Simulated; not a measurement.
System: carbon atom, C, charge 0, multiplicity 3.

Quantity: ionisation energy (to the doublet state of charge +1; each state is the SCF solution reached for its spin), in eV. Cores are frozen in the correlated levels unless marked. Open shells are spin-unrestricted. Spin-orbit coupling is left out. No relativistic terms. Basis-set limits of correlation are two-point, X^-3; Hartree-Fock from the larger set.

| level | program | ionisation energy (eV) |
|---|---|---|
| SVWN5/def2-TZVPD | unnamed code | ? |
| B3LYP/def2-TZVPD | unnamed code | ? |
| BHLYP/def2-TZVPD | unnamed code | 11.35 |
| wB97X-V/def2-TZVPD | unnamed code | 11.34 |
| B2PLYP/def2-TZVPD | unnamed code | 11.34 |
| SCS-MP2/aug-cc-pVTZ | unnamed code | 11.13 |
| SCS-MP2/aug-cc-pVQZ | unnamed code | 11.15 |
| SCS-MP2/def2-QZVPPD | unnamed code | 11.15 |
| CCSD/aug-cc-pVTZ | unnamed code | ? |
| CCSD(T)/CBS(aug-cc-pVTZ,aug-cc-pVQZ) | unnamed code | ? |

Question: Complete the blanks.

Answer: 
- SVWN5/def2-TZVPD, ionisation energy (eV): 11.68
- B3LYP/def2-TZVPD, ionisation energy (eV): 11.54
- CCSD/aug-cc-pVTZ, ionisation energy (eV): 11.16
- CCSD(T)/CBS(aug-cc-pVTZ,aug-cc-pVQZ), ionisation energy (eV): 11.22

The program is a first-principles code.
